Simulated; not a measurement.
Antifluorite Na2Se, treated with G0W0@r²SCAN (plane waves, hard PAW, contour deformation).

The same calculation (at the measured cell, 26.472 Å³/atom) with different numerical settings; throughout: k mesh 2×2×2:

| run | response cutoff (eV) | empty bands | quasiparticle gap on the mesh (eV) | quasiparticle gap at Γ (eV) | rough time |
|---|---|---|---|---|---|
| 1 | 100 | 331 | 3.516 | 3.516 | 40 core-s |
| 2 | 150 | 609 | 3.587 | 3.587 | 90 core-s |
| 3 | 200 | 937 | 3.615 | 3.615 | 4 core-min |
| 4 | 250 | 1310 | 3.633 | 3.633 | 9 core-min |
| 5 | 300 | 1721 | 3.642 | 3.642 | 20 core-min |
| 6 | 400 | 2650 | (withheld) | (withheld) | 30 core-min |

**Question.** Fill in the missing entries.

**Answer.** 
- 6, quasiparticle gap on the mesh (eV): 3.652
- 6, quasiparticle gap at Γ (eV): 3.652

In the column quasiparticle gap on the mesh (eV) the first row differs from the last by -0.136 and the next to last by -0.010.

The last row is no converged limit: other settings stay fixed.

Spin–orbit coupling is not included.

The program is a code for electronic structure.
